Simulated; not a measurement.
Species: sum formula H4SiSO3, net charge 0, singlet state. SMILES: O[Si](O)(O)S
Geometry from a B3LYP-D3(BJ)/def2-TZVP optimisation:
```
Si
O 1 1.6334
H 2 0.9620 1 116.64
O 1 1.6350 2 106.08 3 -30.27
H 4 0.9607 1 117.97 2 172.21
O 1 1.6385 2 115.47 3 87.48
H 6 0.9608 1 117.95 2 66.16
S 1 2.1335 2 107.31 3 -154.56
H 8 1.3437 1 94.34 2 40.82
```


Wanted: enthalpy of formation at 298 K (from the atomisation energy, B3LYP-D3(BJ)/def2-TZVP harmonic zero-point and thermal terms from the program, and the atoms' enthalpies of formation in the G2/97 table, which holds older values for B and Si; no spin-orbit terms, and no core term in the frozen-core levels), in kJ/mol. Cores are frozen in the correlated levels unless marked. Open shells are spin-unrestricted. No spin-orbit coupling. Non-relativistic. The coupled-cluster limit lacks core correlation, which all-electron functionals hold. Basis-set limits of correlation are two-point, X^-3; Hartree-Fock from the larger set.

```json
[
 {"level": "HF/STO-3G", "program": "unnamed code", "enthalpy of formation at 298 K (kJ/mol)": "282.2"},
 {"level": "HF/6-31G", "program": "unnamed code", "enthalpy of formation at 298 K (kJ/mol)": "671.8"}
]
```

Task: Estimate the value at CCSD(T)/CBS(aug-cc-pV(T+d)Z,aug-cc-pV(Q+d)Z) as computed with an electronic-structure code.

Result: -1081.9 kJ/mol
